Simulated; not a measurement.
`C1N[SiH2]1`. The species carries charge 0 and has multiplicity 1.

```xyz
8

C    -0.671    0.561   -0.351
N     0.205    0.587    0.858
Si    0.324   -0.924    0.036
H    -1.732    0.649   -0.132
H    -0.361    1.164   -1.204
H     0.926    1.293    0.866
H     1.491   -1.219   -0.827
H    -0.182   -2.112    0.754
```

**Question.** List the harmonic frequencies (cm⁻¹, unscaled) at PBE0-D4/def2-TZVP. (Estimate.)

**Answer.** The program gave: 464, 544, 632, 661, 734, 780, 815, 942, 998, 1050, 1096, 1232, 1464, 2245, 2268, 3093, 3172, 3611.

**Question.** Is this a minimum?

**Answer.** Yes, all 18 modes are real.

**Question.** Give the ideal-gas thermochemistry at 298.15 K and 1 bar (rigid rotor, harmonic oscillator; point group C1, symmetry number 1).

**Answer.** Zero-point energy 154.3 kJ/mol; H(298) − E = 167.2 kJ/mol; entropy 268.3 J/(mol·K), of which translation 159.7, rotation 95.3, vibration 13.2; G(298) − E = 87.2 kJ/mol.

**Question.** Rotational constants (cm⁻¹)?

**Answer.** 0.703, 0.3348, 0.2642.

Wall-clock times of runs on this molecule (8 atoms): PBE0-D4/def2-TZVP relaxation, 21 s; PBE0-D4/def2-TZVP vibrational analysis, 72 s. They ran on 2 threads of Arm Neoverse V1. The hosts were shared, and the program was a development build.
